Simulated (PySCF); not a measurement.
Calculation: B3LYP-D3(BJ)/def2-TZVP (PySCF). Gas-phase values, no solvent. B3LYP has the VWN-RPA correlation part, as in Gaussian. 

Reference species (SMILES): `FC(F)F` (neutral, multiplicity 1).

```json
{
 "dipole_moment": "1.60 D"
}
```

Changed species: `FC(F)(F)[SeH]` (whole molecule; the reference has whole molecule).

Give the shifts of the dipole moment.

the dipole moment falls by 0.15 D, to 1.45 D.
